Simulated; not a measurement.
## What each rung costs, and what it gives

The pair of C₂H₂ (SMILES C#C, atoms 1–4) and CO₂ (SMILES O=C=O, atoms 5–7), both closed shells, in one local arrangement (a lower one may exist), relaxed at PBE0-D4/def2-TZVP:

```
7
angstrom
C 0.6204 -0.5718 -1.2675
C -0.2529 0.2182 -1.4846
H 1.3966 -1.2739 -1.0704
H -1.0300 0.9212 -1.6748
O -1.0885 0.9987 1.6246
C -0.2439 0.2346 1.8263
O 0.5983 -0.5272 2.0462
```

Interaction energies are counterpoise-corrected; the time is that of the whole pair.

Program: an electronic-structure code. Basis: as named in each row. Cores are frozen in the correlated methods. B3LYP uses VWN-RPA correlation. Extrapolation: Hartree–Fock as exp(−7.88 √X), correlation as X^−2.97.

Times are rough, for one single point on 4 threads of a shared host (Intel Xeon 6975P-C).

The estimate by CCSD(T) at an estimated basis limit (MP2 extrapolated from triple and quadruple zeta, plus CCSD(T) − MP2 in triple zeta) is -0.089 eV.

```tsv
method	basis	time (s)	interaction energy (eV)	method less estimate
HF	STO-3G	under 1	-0.006	0.083
PBE-D4	STO-3G	under 1	-0.053	0.036
SPW92	def2-SVP	under 1	-0.121	-0.031
PBE-D4	def2-SVP	under 1	-0.091	-0.002
B3LYP-D4	6-31G	under 1	-0.105	-0.016
PBE0-D4	def2-SVP	under 1	-0.093	-0.003
PBE-D4	def2-TZVPPD	under 1	-0.094	-0.004
revPBE-D4	def2-TZVPPD	under 1	-0.084	0.005
BLYP-D4	def2-TZVPPD	under 1	-0.083	0.006
wB97M-V	def2-SVP	1	-0.092	-0.002
PBE0-D4	def2-TZVPPD	1	-0.093	-0.003
B3LYP-D4	def2-TZVPPD	1	-0.091	-0.001
CCSD(T)	def2-SVP	1	-0.041	0.049
HSE06-D4	def2-TZVPPD	1	-0.092	-0.002
r2SCAN-D4	def2-TZVPPD	2	-0.096	-0.007
B97M-V	def2-TZVPPD	2	-0.089	0.000
wB97X-V	def2-TZVPPD	3	-0.093	-0.004
B2PLYP	def2-TZVPPD	3	-0.050	0.039
wB97M-V	def2-TZVPPD	3	-0.093	-0.004
MP2	def2-QZVPPD	8	-0.090	-0.001
CCSD(T)	def2-TZVPPD	23	-0.076	0.013
```

No T1 diagnostic of these runs exceeds 0.019.
